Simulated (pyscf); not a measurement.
# Routes from •H₂C–C≡N (SMILES [CH2]C#N) + H₂ (SMILES [H][H])

Candidate steps break at most two bonds and form at most two. Each was searched with GFN2-xTB (tblite) first. Structures and frequencies: ωB97X-D3(BJ)/def2-SVP in PySCF. Energies: ωB97M-D3(BJ)/def2-TZVP, kcal/mol, from the separated reactants, doublet surface; ΔG‡ with ideal gas, 1 atm, RRHO with modes under 100 cm⁻¹ raised to 100, one conformer, R ln 2 for chiral ones without a mode under 150 cm⁻¹.

| products | type | ΔE‡ | ΔE | ΔG‡ 298 K | ΔG‡ 900 K | ν‡ (cm⁻¹) |
|---|---|---|---|---|---|---|
| H₂C=C=NH + H• | hydrogen abstraction | 36.2 | +31.0 | 42.6 | 59.0 | 1720i |
| •HC=C=NH + H₂ | concerted two-bond exchange | 65.7 | +31.6 | 73.1 | 91.5 | 1818i |

Plain bond fissions and candidates not yet searched are not listed, and one of them may be faster. Each barrier is that of the saddle found; lower ones may exist.
